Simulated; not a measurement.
Spin states of formaldehyde, started from a rough parent molecule geometry. Each multiplicity (1, 3) was relaxed separately from this start (or a copy with other small noise):

```xyz
4

C     -0.0092     0.0239    -0.0052
O      1.1712    -0.2158    -0.0042
H     -0.7596    -0.8003    -0.0100
H     -0.4025     0.9922     0.0195
```

Charge 0. Energies are electronic, without zero-point terms. Runs at multiplicity 5 are not shown (unconverged, doubtful or too high), so this orders the listed states alone. The multiplicity alone is fixed; the spatial state is the one that the search reached.

Task: Give the order of the spin states from PBE0/def2-TZVP (unrestricted).

Result: Singlet < triplet. The singlet lies lowest; the triplet follows 66.0 kcal/mol above it.

```tsv
state	ΔE (kcal/mol)	<S²>	point group	bonding	Hessian
singlet	0.0	0.00	C2v	same bonds	minimum
triplet	66.0	2.01	Cs	same bonds	minimum
```

- singlet: Bonds (Å): C1–O2 1.195, C1–H3 1.109, C1–H4 1.109; angles (°): O2–C1–H3 122.0, O2–C1–H4 122.0, H3–C1–H4 116.0.
- triplet: Bonds (Å): C1–O2 1.297, C1–H3 1.099, C1–H4 1.099; angles (°): O2–C1–H3 114.0, O2–C1–H4 114.0, H3–C1–H4 114.3.
